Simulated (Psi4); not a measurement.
**C2H3Si (SMILES C#C[SiH2]): U-wB97X-D/6-311+G(d,p) (density fitting, dipole perturbation λ (added as +λ·μ, a field of −λ) (0, 0, 0.005) a.u.)**

Aim: the electrostatic solvation energy at fixed shape (ddPCM, carbon tetrachloride) of C2H3Si at U-wB97X-D/6-311+G** (density fitting, dipole perturbation λ (added as +λ·μ, a field of −λ) (0, 0, 0.005) a.u.), from 2 runs. The job is set up through a Python script.

Program for the calculation: Psi4 1.11.

1 further run of the same task is left out (set aside as unsound or not needed).

## Step 1: Starting point

C2H3Si: 6 atoms, total charge 0, spin state doublet. SMILES: `C#C[SiH2]`. The coordinates come from a PBE0-D4/def2-TZVP relaxation.

Bond lengths: C1–C2 1.210 Å, C2–Si3 1.803 Å, C1–H4 1.066 Å, Si3–H5 1.484 Å, Si3–H6 1.484 Å. Angles: C1–C2–Si3 174.9°, C2–C1–H4 179.3°, C2–Si3–H5 111.4°, C2–Si3–H6 111.4°, H5–Si3–H6 112.5°.

## Step 2: The energy in a field at U-wB97X-D/6-311+G(d,p) (density fitting, dipole perturbation λ (added as +λ·μ, a field of −λ) (0, 0, 0.005) a.u.)

Contents of c2h3si.py:

```python
import psi4

psi4.set_memory('1600 MB')
psi4.set_num_threads(1)
psi4.core.set_output_file('psi4.out', False)

molecule = psi4.geometry("""
0 2
C      1.019700    -1.302300     0.535000
C      0.376000    -0.354500     0.145700
Si    -0.444500     1.136900    -0.449500
H      1.575400    -2.144400     0.879400
H     -1.137600     0.894600    -1.738800
H     -1.346900     1.705600     0.581800
symmetry c1
no_reorient
no_com
""")

psi4.set_options({
    'reference': 'uks',
    'scf_type': 'df',
    'perturb_h': True,
    'perturb_with': 'dipole',
    'perturb_dipole': [0.0, 0.0, 0.005],
})

energy_value = psi4.energy('wb97x-d/6-311+G**', molecule=molecule)
print(f'wb97x-d/6-311+G** energy: {energy_value:.10f} Eh')
for k, v in sorted(psi4.core.scalar_variables().items()):
    print(f'{k:45s} {v:18.10f}')
```

Command:

```
$ python c2h3si.py
```

psi4.out:

```text
[...]
  Running in c1 symmetry.
[...]
  Nuclear repulsion =   75.739067872475530
[...]
  Multiplicity = 2
[...]
  Nalpha       = 15
  Nbeta        = 14
[...]
    Number of basis functions: 92
[...]
   @DF-UKS iter   1:  -367.16862798381590   -7.14394e-01   6.73310e-03 ADIIS/DIIS
[...]
   @DF-UKS iter  11:  -367.37929879797474   -7.49339e-08   6.76245e-07 DIIS
[...]
   @S^2 Observed:                7.571216636E-01
[...]
    Orbital Energies [Eh]
    ---------------------
    Alpha Occupied:
       1A    -66.272241     2A    -10.303970     3A    -10.289544
       4A     -5.406905     5A     -3.754848     6A     -3.750198
       7A     -3.748989     8A     -0.863667     9A     -0.683739
      10A     -0.622577    11A     -0.491272    12A     -0.454738
      13A     -0.404030    14A     -0.379764    15A     -0.287416
    Alpha Virtual:
      16A      0.041145    17A      0.055354    18A      0.064026
      19A      0.064239    20A      0.076478    21A      0.094499
      22A      0.095232    23A      0.127132    24A      0.132598
      25A      0.148816    26A      0.163225    27A      0.168389
[...]
  @DF-UKS Final Energy:  -367.37929879797474
   => Energetics <=
    Nuclear Repulsion Energy =             75.7390678724755304
    One-Electron Energy =                -655.2550926735591474
    Two-Electron Energy =                 235.4136665886090327
    DFT Exchange-Correlation Energy =     -23.2759496601710367
    Empirical Dispersion Energy =          -0.0009909253291292
    VV10 Nonlocal Energy =                  0.0000000000000000
    Total Energy =                       -367.3792987979747409
[...]
 Multipole Moments:
 ------------------------------------------------------------------------------------
     Multipole            Electronic (a.u.)      Nuclear  (a.u.)        Total (a.u.)
 ------------------------------------------------------------------------------------
 L = 1.  Multiply by 2.5417464519 to convert [e a0] to [Debye]
 Dipole X            :         -2.2588074            2.3472288            0.0884214
 Dipole Y            :        -12.2279930           12.1539625           -0.0740304
 Dipole Z            :          4.5406136           -4.6986150           -0.1580015
 Magnitude           :                                                    0.1956101
[...]
```

The script printed:

```text
wb97x-d/6-311+G** energy: -367.3792987980 Eh
CURRENT ENERGY                                   -367.3792987980
CURRENT REFERENCE ENERGY                         -367.3792987980
DD SOLVATION ENERGY                                 0.0000000000
DFT FUNCTIONAL TOTAL ENERGY                      -367.3783078726
DFT TOTAL ENERGY                                 -367.3792987980
DFT VV10 ENERGY                                     0.0000000000
DFT XC ENERGY                                     -23.2759496602
DISPERSION CORRECTION ENERGY                       -0.0009909253
GRID ELECTRONS ALPHA                               14.9999993165
GRID ELECTRONS BETA                                14.0000008484
GRID ELECTRONS TOTAL                               29.0000001649
NUCLEAR REPULSION ENERGY                           75.7390678725
ONE-ELECTRON ENERGY                              -655.2550926736
PCM POLARIZATION ENERGY                             0.0000000000
PE ENERGY                                           0.0000000000
SCF ITERATION ENERGY                             -367.3792987980
SCF ITERATIONS                                     11.0000000000
SCF TOTAL ENERGY                                 -367.3792987980
TWO-ELECTRON ENERGY                               235.4136665886
WB97X-D DISPERSION CORRECTION ENERGY               -0.0009909253
XC GRID RADIAL POINTS                              75.0000000000
XC GRID SPHERICAL POINTS                          302.0000000000
XC GRID TOTAL POINTS                           131772.0000000000
```

It took 14 s on 1 thread of AMD EPYC 7R43 (Zen 3), shared host; peak memory 0.56 GiB.

## Step 3: The energy in a field at U-wB97X-D/6-311+G(d,p) (density fitting, ddPCM carbon tetrachloride, dipole perturbation λ (added as +λ·μ, a field of −λ) (0, 0, 0.005) a.u.)

Contents of calc.py:

```python
import psi4

psi4.set_memory('1600 MB')
psi4.set_num_threads(1)
psi4.core.set_output_file('c2h3si.out', False)

molecule = psi4.geometry("""
0 2
C      1.019700    -1.302300     0.535000
C      0.376000    -0.354500     0.145700
Si    -0.444500     1.136900    -0.449500
H      1.575400    -2.144400     0.879400
H     -1.137600     0.894600    -1.738800
H     -1.346900     1.705600     0.581800
symmetry c1
no_reorient
no_com
""")

psi4.set_options({
    'basis': '6-311+G**',
    'reference': 'uks',
    'scf_type': 'df',
    'perturb_h': True,
    'perturb_with': 'dipole',
    'perturb_dipole': [0.0, 0.0, 0.005],
    'ddx': True,
    'ddx_model': 'pcm',
    'ddx_solvent': 'carbontetrachloride',
    'ddx_radii_set': 'uff',
})

e, wfn = psi4.energy('WB97X-D', molecule=molecule, return_wfn=True)
print(f'WB97X-D energy: {e:.10f} Eh')
```

Command:

```
$ python calc.py
```

c2h3si.out:

```text
[...]
  Running in c1 symmetry.
[...]
  Nuclear repulsion =   75.739067872475530
[...]
  Multiplicity = 2
[...]
  Nalpha       = 15
  Nbeta        = 14
[...]
    Number of basis functions: 92
[...]
   @DF-UKS iter   1:  -367.17640380721656   -7.21539e-01   6.64931e-03 ADIIS/DIIS
[...]
   @DF-UKS iter  11:  -367.38065888062556   -6.21408e-08   5.87245e-07 DIIS
[...]
   @S^2 Observed:                7.570356002E-01
[...]
    Orbital Energies [Eh]
    ---------------------
    Alpha Occupied:
       1A    -66.272459     2A    -10.305440     3A    -10.291460
       4A     -5.407100     5A     -3.755045     6A     -3.750423
       7A     -3.749148     8A     -0.866036     9A     -0.684263
      10A     -0.622577    11A     -0.491776    12A     -0.454828
      13A     -0.406538    14A     -0.381994    15A     -0.287524
    Alpha Virtual:
      16A      0.028403    17A      0.047399    18A      0.053558
      19A      0.060074    20A      0.062513    21A      0.085075
      22A      0.089292    23A      0.123835    24A      0.128948
      25A      0.142938    26A      0.157100    27A      0.159995
[...]
  @DF-UKS Final Energy:  -367.38065888062556
   => Energetics <=
    Nuclear Repulsion Energy =             75.7390678724755304
    One-Electron Energy =                -655.2739928598455208
    Two-Electron Energy =                 235.4329444769939244
    DFT Exchange-Correlation Energy =     -23.2762631332227592
    Empirical Dispersion Energy =          -0.0009909253291292
    VV10 Nonlocal Energy =                  0.0000000000000000
    DD Solvation Energy =                 -0.0014243116975732
    Total Energy =                       -367.3806588806255036
[...]
 Multipole Moments:
 ------------------------------------------------------------------------------------
     Multipole            Electronic (a.u.)      Nuclear  (a.u.)        Total (a.u.)
 ------------------------------------------------------------------------------------
 L = 1.  Multiply by 2.5417464519 to convert [e a0] to [Debye]
 Dipole X            :         -2.2573102            2.3472288            0.0899186
 Dipole Y            :        -12.2186502           12.1539625           -0.0646876
 Dipole Z            :          4.5143137           -4.6986150           -0.1843014
 Magnitude           :                                                    0.2150275
[...]
```

The script printed:

```text
WB97X-D energy: -367.3806588806 Eh
```

Run time: 23 s. Hardware: 1 thread of AMD EPYC 7R43 (Zen 3), shared host; peak memory 0.58 GiB.

## Step 4: What came out

Level: U-wB97X-D/6-311+G** (density fitting, dipole perturbation λ (added as +λ·μ, a field of −λ) (0, 0, 0.005) a.u.).

| quantity | value |
| --- | --- |
| gas phase: total energy | -367.37930 Eh |
| gas phase: dipole moment | 0.50 D |
| gas phase: dispersion energy | -2.60 kJ/mol |
| gas phase: ⟨S²⟩ | 0.757 |
| ddPCM, carbon tetrachloride: total energy | -367.38066 Eh |
| ddPCM, carbon tetrachloride: dipole moment | 0.55 D |
| ddPCM, carbon tetrachloride: dispersion energy | -2.60 kJ/mol |
| ddPCM, carbon tetrachloride: solvent term in the energy | -3.7 kJ/mol |
| ddPCM, carbon tetrachloride: ⟨S²⟩ | 0.757 |
| energy change from gas to solvent at fixed shape | -0.037 eV |

**Reading.** The solvent model (ddPCM, carbon tetrachloride) lowers the energy by 0.04 eV (−0.9 kcal/mol) at the same shape. It holds the electrostatic part alone, without cavity or dispersion terms.
